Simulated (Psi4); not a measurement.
**C2HF (fluoroacetylene), step by step**

Aim: a geometry optimisation (wB97X-D/def2-TZVP), then vibrational wavenumbers of C2HF (fluoroacetylene). The job is set up through an ASE script.

The results are computed with Psi4 1.11.

### 1 The system as given

The species is C2HF (4 atoms), meant as a singlet with charge 0. SMILES: `C#CF`. All atoms were displaced at random from a relaxed shape. The run starts from this shape.

Bond lengths: C1–C2 1.114 Å, C2–F3 1.367 Å, C1–H4 1.107 Å. Angles: C1–C2–F3 175.6°, C2–C1–H4 170.5°.

### 2 A structure relaxation at wB97X-D/def2-TZVP (density fitting) (run 1)

The input, c2hf.sdf:

```

     RDKit          3D

  4  3  0  0  0  0  0  0  0  0999 V2000
   -0.4043    0.4105   -0.1986 C   0  0  0  0  0  0  0  0  0  0  0  0
    0.2890   -0.3346    0.2546 C   0  0  0  0  0  0  0  0  0  0  0  0
    1.0552   -1.3007    0.8449 F   0  0  0  0  0  0  0  0  0  0  0  0
   -0.9493    1.1978   -0.7539 H   0  0  0  0  0  0  0  0  0  0  0  0
  2  1  3  0
  3  2  1  0
  4  1  1  0
M  END
$$$$
```

The input, run_ase.py:

```python
import numpy as np
from ase.calculators.psi4 import Psi4
from ase.io import read
from ase.optimize import BFGS

atoms = read('c2hf.sdf')
calc = Psi4(atoms=atoms, method='wb97x-d', basis='def2-TZVP', memory='1600MB', num_threads=1, charge=0, multiplicity=1, label='psi4-calc')
atoms.calc = calc

opt = BFGS(atoms)
done = opt.run(fmax=0.01, steps=60)
print('converged:', done)
for s, p in zip(atoms.symbols, atoms.positions):
    print(f'{s:2s} {p[0]:12.6f} {p[1]:12.6f} {p[2]:12.6f}')
```

Run with:

```bash
$ python run_ase.py
```

psi4-calc.dat:

```text
[...]
  Running in c1 symmetry.
[...]
  Nuclear repulsion =   55.867971563024227
[...]
  Multiplicity = 1
[...]
  Nalpha       = 11
  Nbeta        = 11
[...]
    Number of basis functions: 99
[...]
   @DF-RKS iter   1:  -176.42625067938064   -4.94272e-01   5.59545e-03 DIIS/ADIIS
[...]
   @DF-RKS iter  10:  -176.56030159980406   -1.44382e-11   6.65698e-09 DIIS
[...]
    Orbital Energies [Eh]
    ---------------------
    Doubly Occupied:
       1A    -24.893050     2A    -10.381453     3A    -10.295719
       4A     -1.411103     5A     -0.872141     6A     -0.733429
       7A     -0.621861     8A     -0.620096     9A     -0.620096
      10A     -0.375776    11A     -0.375776
[...]
  @DF-RKS Final Energy:  -176.56030159980406
   => Energetics <=
    Nuclear Repulsion Energy =             55.8679715630242271
    One-Electron Energy =                -352.1510544086571599
    Two-Electron Energy =                 134.8261276774333339
    DFT Exchange-Correlation Energy =     -15.1031123939676437
    Empirical Dispersion Energy =          -0.0002340376368401
    VV10 Nonlocal Energy =                  0.0000000000000000
    Total Energy =                       -176.5603015998040632
[...]
 Multipole Moments:
 ------------------------------------------------------------------------------------
     Multipole            Electronic (a.u.)      Nuclear  (a.u.)        Total (a.u.)
 ------------------------------------------------------------------------------------
 L = 1.  Multiply by 2.5417464519 to convert [e a0] to [Debye]
 Dipole X            :          1.7491049           -1.8749176           -0.1258127
 Dipole Y            :         -2.1456683            2.2999847            0.1543164
 Dipole Z            :          1.3653397           -1.4635167           -0.0981769
 Magnitude           :                                                    0.2219934
[...]
  -Total Gradient:
     Atom            X                  Y                   Z
    ------   -----------------  -----------------  -----------------
       1        0.000009974803    -0.000015343990     0.000008434449
       2        0.000012750281    -0.000001197792    -0.000000096236
       3        0.000004640679    -0.000013981418     0.000009843575
       4       -0.000004415195     0.000002419354    -0.000000322206
[...]
```

Standard output:

```text
Step     Time          Energy          fmax
BFGS:    0 hh:mm:ss    -4803.805919       14.583404
BFGS:    1 hh:mm:ss    -4800.128838       28.694888
BFGS:    2 hh:mm:ss    -4804.208028        6.002825
BFGS:    3 hh:mm:ss    -4804.309932        6.175976
BFGS:    4 hh:mm:ss    -4804.424963        0.687034
BFGS:    5 hh:mm:ss    -4804.436827        0.438789
BFGS:    6 hh:mm:ss    -4804.444167        0.199406
BFGS:    7 hh:mm:ss    -4804.445328        0.167966
BFGS:    8 hh:mm:ss    -4804.449498        0.115926
BFGS:    9 hh:mm:ss    -4804.449707        0.074768
BFGS:   10 hh:mm:ss    -4804.450019        0.097738
BFGS:   11 hh:mm:ss    -4804.450296        0.107786
BFGS:   12 hh:mm:ss    -4804.450480        0.059250
BFGS:   13 hh:mm:ss    -4804.450521        0.011939
BFGS:   14 hh:mm:ss    -4804.450523        0.001036
converged: True
C     -0.369225     0.443254    -0.249673
C      0.305148    -0.383920     0.276682
F      1.024963    -1.267080     0.838674
H     -0.971109     1.181525    -0.719412
```

It took 81 s on 1 thread of AMD EPYC 7R32 (Zen 2), shared host; peak memory 0.68 GiB.

Steps, from the record of the run:

| step | energy from the first frame kept (eV) | largest force (eV/Å) |
| --- | --- | --- |
| 0 | 0.0000 | 14.5834 |
| 1 | 3.6771 | 28.6949 |
| 2 | -0.4021 | 6.0028 |
| 3 | -0.5040 | 6.1760 |
| 4 | -0.6190 | 0.6870 |
| 5 | -0.6309 | 0.4388 |
| 6 | -0.6382 | 0.1994 |
| 7 | -0.6394 | 0.1680 |
| 8 | -0.6436 | 0.1159 |
| 9 | -0.6438 | 0.0748 |
| 10 | -0.6441 | 0.0977 |
| 11 | -0.6444 | 0.1078 |
| 12 | -0.6446 | 0.0593 |
| 13 | -0.6446 | 0.0119 |
| 14 | -0.6446 | 0.0010 |

After the run. Bond lengths: C1–C2 1.190 Å, C2–F3 1.270 Å, C1–H4 1.062 Å. Angles: C1–C2–F3 180.0°, C2–C1–H4 180.0°.

### 3 The harmonic vibrations at wB97X-D/def2-TZVP (density fitting) (run 2)

The input, c2hf.xyz:

```xyz
4
C2HF
C     -0.369639     0.433630    -0.239869
C      0.304734    -0.393544     0.286486
F      1.024548    -1.276705     0.848477
H     -0.971523     1.171901    -0.709609
```

The input, c2hf_ase.py:

```python
import numpy as np
from ase.calculators.psi4 import Psi4
from ase.io import read
from ase.vibrations import Vibrations

mol = read('c2hf.xyz')
calc = Psi4(atoms=mol, method='wb97x-d', basis='def2-TZVP', memory='1600MB', num_threads=1, charge=0, multiplicity=1, label='c2hf')
mol.calc = calc

vib = Vibrations(mol, delta=0.005)
vib.run()
vib.summary()
```

Run with:

```bash
$ python c2hf_ase.py
```

c2hf.dat:

```text
[...]
  Running in c1 symmetry.
[...]
  Nuclear repulsion =   55.876416463859798
[...]
  Multiplicity = 1
[...]
  Nalpha       = 11
  Nbeta        = 11
[...]
    Number of basis functions: 99
[...]
   @DF-RKS iter   1:  -176.42600552399324   -4.93611e-01   5.60063e-03 DIIS/ADIIS
[...]
   @DF-RKS iter  10:  -176.56029752885598   -1.46940e-11   6.69202e-09 DIIS
[...]
    Orbital Energies [Eh]
    ---------------------
    Doubly Occupied:
       1A    -24.893074     2A    -10.381479     3A    -10.295535
       4A     -1.411127     5A     -0.872186     6A     -0.733490
       7A     -0.622411     8A     -0.620118     9A     -0.620117
      10A     -0.375799    11A     -0.375799
[...]
  @DF-RKS Final Energy:  -176.56029752885598
   => Energetics <=
    Nuclear Repulsion Energy =             55.8764164638597975
    One-Electron Energy =                -352.1662423556899739
    Two-Electron Energy =                 134.8335019663223875
    DFT Exchange-Correlation Energy =     -15.1037397818815577
    Empirical Dispersion Energy =          -0.0002338214666588
    VV10 Nonlocal Energy =                  0.0000000000000000
    Total Energy =                       -176.5602975288559833
[...]
 Multipole Moments:
 ------------------------------------------------------------------------------------
     Multipole            Electronic (a.u.)      Nuclear  (a.u.)        Total (a.u.)
 ------------------------------------------------------------------------------------
 L = 1.  Multiply by 2.5417464519 to convert [e a0] to [Debye]
 Dipole X            :          1.7491339           -1.8749170           -0.1257831
 Dipole Y            :         -2.1457051            2.2999852            0.1542801
 Dipole Z            :          1.3628195           -1.4588284           -0.0960088
 Magnitude           :                                                    0.2210010
[...]
  -Total Gradient:
     Atom            X                  Y                   Z
    ------   -----------------  -----------------  -----------------
       1       -0.000953090801     0.001165924200    -0.000901617298
       2        0.000026058497    -0.000017402336    -0.000015530023
       3       -0.000005051064    -0.000002159610     0.000068604226
       4        0.000955859902    -0.001175479349     0.000864595690
[...]
```

Standard output:

```text
---------------------
  #    meV     cm^-1
---------------------
  0    0.8i      6.5i
  1    0.6i      5.0i
  2    0.3i      2.4i
  3    0.1i      1.1i
  4    0.1       0.8
  5   53.7     433.3
  6   53.7     433.4
  7   78.4     632.7
  8   78.5     632.8
  9  137.0    1104.7
 10  291.5    2351.3
 11  433.5    3496.4
---------------------
Zero-point energy: 0.563 eV
```

Run time: 2.2 min. Hardware: 1 thread of AMD EPYC 7R32 (Zen 2), shared host; peak memory 0.83 GiB.

### 4 Results

| quantity | value |
| --- | --- |
| run 1, wB97X-D/def2-TZVP: total energy at the end | -176.56030 Eh |
| run 1, wB97X-D/def2-TZVP: dipole moment | 0.56 D |
| run 1, wB97X-D/def2-TZVP: HOMO energy | -10.23 eV |
| run 1, wB97X-D/def2-TZVP: LUMO energy | 3.28 eV |
| run 1, wB97X-D/def2-TZVP: HOMO–LUMO gap | 13.51 eV |
| run 1, wB97X-D/def2-TZVP: dispersion energy | -0.61 kJ/mol |

**Reading.** The optimisation (run 1, wB97X-D/def2-TZVP) took 14 steps and changed the energy by -0.645 eV.
